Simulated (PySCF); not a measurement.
Isomers of C5H8, mass 68.063 u with the commonest isotopes. Level of theory: PySCF 2.14.0, PBE0-D3(BJ)/def2-SVP geometry optimisation, gas phase. One conformer each, none proved a minimum here; rigid rotors.

**Question.** Order these by rotational constant B, smallest first.
A. `[CH2:1]=[CH:2][CH:3]1[CH2:4][CH2:5]1` with C1–C2–C3–C4 -14° (ethenylcyclopropane)
B. `[CH2:1]=[C:2]=[CH:3][CH2:4][CH3:5]` with C2–C3–C4–C5 -115°
C. `[CH:1]1=[CH:2][CH2:3][CH2:4][CH2:5]1` with C1–C2–C3–C4 -13°, C2–C3–C4–C5 20°, C3–C4–C5–C1 -20°, C2–C1–C5–C4 13°
D. `[CH2:1]=[CH:2]/[CH:3]=[CH:4]/[CH3:5]` with C1–C2–C3–C4 180°
E. spiropentane (`C1CC12CC2`)
F. 2-pentyne (`CC#CCC`)

**Answer.** F (2070 MHz), D (2155 MHz), B (2297 MHz), A (3679 MHz), E (4190 MHz), C (7254 MHz).

**Question.** Order these by radius of gyration √(Σ m r²/M), largest first.
A. `[CH2:1]=[CH:2][CH:3]1[CH2:4][CH2:5]1` with C1–C2–C3–C4 -14° (ethenylcyclopropane)
B. `CC1=C[C@@H]1C`
C. `[CH:1]1=[CH:2][CH2:3][CH2:4][CH2:5]1` with C1–C2–C3–C4 -13°, C2–C3–C4–C5 20°, C3–C4–C5–C1 -20°, C2–C1–C5–C4 13°
D. `[CH2:1]=[CH:2]/[CH:3]=[CH:4]/[CH3:5]` with C1–C2–C3–C4 180°
E. `CC#CCC` (2-pentyne)
F. `[CH2:1]=[C:2]=[CH:3][CH2:4][CH3:5]` with C2–C3–C4–C5 -115°
G. `C1CC21CC2` (spiropentane)

**Answer.** E (1.969 Å), D (1.919 Å), F (1.867 Å), B (1.617 Å), A (1.564 Å), G (1.456 Å), C (1.398 Å).

**Question.** Order these by rotational constant C, smallest first.
A. `CC1=C[C@@H]1C`
B. `[CH2:1]=[CH:2]/[CH:3]=[CH:4]/[CH3:5]` with C1–C2–C3–C4 180°
C. 2-pentyne (`CC#CCC`)
D. `[CH2:1]=[C:2]=[CH:3][CH2:4][CH3:5]` with C2–C3–C4–C5 -115°
E. `[CH2:1]=[CH:2][CH:3]1[CH2:4][CH2:5]1` with C1–C2–C3–C4 -14° (ethenylcyclopropane)
F. `C1CC12CC2` (spiropentane)
G. `[CH:1]1=[CH:2][CH2:3][CH2:4][CH2:5]1` with C1–C2–C3–C4 -13°, C2–C3–C4–C5 20°, C3–C4–C5–C1 -20°, C2–C1–C5–C4 13° (cyclopentene)

**Answer.** C (1950 MHz), B (2030 MHz), D (2244 MHz), A (3013 MHz), E (3325 MHz), G (3964 MHz), F (4189 MHz).

```tsv
SMILES	point group	Ia (u·Å²)	Ib (u·Å²)	Ic (u·Å²)	κ	μa (D)	μb (D)	μc (D)
C=CC1CC1	C1	43.63	137.37	152.01	-0.91	0.37	0.16	0.07
C=C/C=C/C	Cs	17.66	234.49	249.00	-0.99	0.67	0.08	0.00
C1=CCCC1	Cs	68.78	69.66	127.49	0.95	0.00	0.17	0.09
CC#CCC	–	24.59	244.09	259.20	-0.99	0.05	0.08	0.00
C=C=CCC	C1	29.35	220.00	225.22	-0.99	0.43	0.01	0.08
CC1=C[C@@H]1C	C1	51.66	136.33	167.73	-0.80	0.80	0.22	0.18
C1CC12CC2	D2d	47.49	120.62	120.63	-1.00	0.00	0.00	0.00
```

Cost: 7 timed runs behind this (PBE0-D3(BJ)/def2-SVP geometry optimisation; inputs of 13 atoms) needed 13 to 67 s of wall time each (median 32 s), on one thread of Arm Neoverse V2 (where recorded). Some hosts were shared with other jobs.
